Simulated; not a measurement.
System: fcc Al. Method: PBE (plane waves, PAW).

Settings: plane-wave cutoff 520 eV, 28×28×28 k mesh, Fermi–Dirac smearing of the program's default width, scalar-relativistic PAW data made under PBE.

Computed at the level's own relaxed cell.

Hill averages of the elastic tensor: K = 78.0 GPa, G = 24.3 GPa. Volume 16.482 Å³/atom, mean atomic mass 26.982 u.

Question: Work out the density, the sound velocities of a polycrystal and the elastic Debye temperature, and Pugh's ratio at this level.

Answer: ρ = 1.66054 × 26.982/16.482 = 2.718 g/cm³. v_l = √[(K + 4G/3)/ρ] = 6.373 km/s and v_t = √(G/ρ) = 2.990 km/s. The mean follows from 3/v_m³ = 1/v_l³ + 2/v_t³: v_m = 3.366 km/s. Θ_D = (ħ/k_B) v_m (6π²/V)^(1/3) = 76.38 K Å s/km × 3.366 × 1.5316 Å⁻¹ = 394 K, counting all atoms of the cell. K/G = 3.21, to be set beside Pugh's rough bound of 1.75 between brittle and ductile metals.

The program is a first-principles code.
